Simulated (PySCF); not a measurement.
Several species in one continuum solvent.

Level: CAM-B3LYP/def2-SVPD in PySCF, non-relativistic, each on one gas-phase PBE0-D3(BJ)/def2-SVP geometry that isn't relaxed in the solvent. The solvent is an IEF-PCM continuum (Bondi radii, 1.10 Å for H, scaled by 1.2). Only the electrostatic response of the medium enters.

**Question.** Order them by E(solvent) − E(gas) in chloroform (ε = 4.711), most negative first (kcal/mol).
A. `c1ccc(F)cc1`
B. `[CH:1]#[C:2][C:3](=[O:4])[c:5]1[cH:6][cH:7][cH:8][cH:9][cH:10]1` with C2–C3–C5–C6 178°
C. `[Cl:1][CH2:2][C@H:3]1[CH:4]=[CH:5][CH2:6][SiH2:7]1` with Cl1–C2–C3–C4 -65°, C2–C3–C4–C5 111°, C4–C5–C6–Si7 12°, C5–C6–Si7–C3 -16°, C2–C3–Si7–C6 -106°

**Answer.** B (-4.7), C (-2.4), A (-2.1).

```json
{"SMILES": "C#CC(=O)c1ccccc1", "charge": "0", "ΔE (kcal/mol)": "-4.7", "polarisation term (kcal/mol)": "-5.5", "HOMO shift (eV)": "+0.06", "dipole gas (D)": "3.46", "dipole solvent (D)": "4.41", "atoms": "16", "lowest singlet, gas (eV)": "3.80", "lowest singlet, solvent (eV)": "3.93"}
{"SMILES": "ClC[C@H]1C=CC[SiH2]1", "charge": "0", "ΔE (kcal/mol)": "-2.4", "polarisation term (kcal/mol)": "-2.7", "HOMO shift (eV)": "+0.10", "dipole gas (D)": "1.56", "dipole solvent (D)": "2.04", "atoms": "16", "lowest singlet, gas (eV)": "6.71", "lowest singlet, solvent (eV)": "6.68"}
{"SMILES": "Fc1ccccc1", "charge": "0", "ΔE (kcal/mol)": "-2.1", "polarisation term (kcal/mol)": "-2.3", "HOMO shift (eV)": "+0.03", "dipole gas (D)": "1.56", "dipole solvent (D)": "1.88", "atoms": "12", "lowest singlet, gas (eV)": "5.43", "lowest singlet, solvent (eV)": "5.43"}
```

The polarisation term is half the interaction of the solute with the induced surface charges. Singlets are vertical TDDFT energies (frozen core, non-equilibrium response), the lowest in each medium.

Cost: 6 timed runs behind this (TDDFT CAM-B3LYP/def2-SVPD; inputs of 12 to 16 atoms) needed 49 s to 7.1 min of wall time each (median 74 s), on one thread of Intel Xeon Platinum 8259CL or Intel Xeon Platinum 8559C (where recorded). Some hosts were shared with other jobs, which can slow a run.
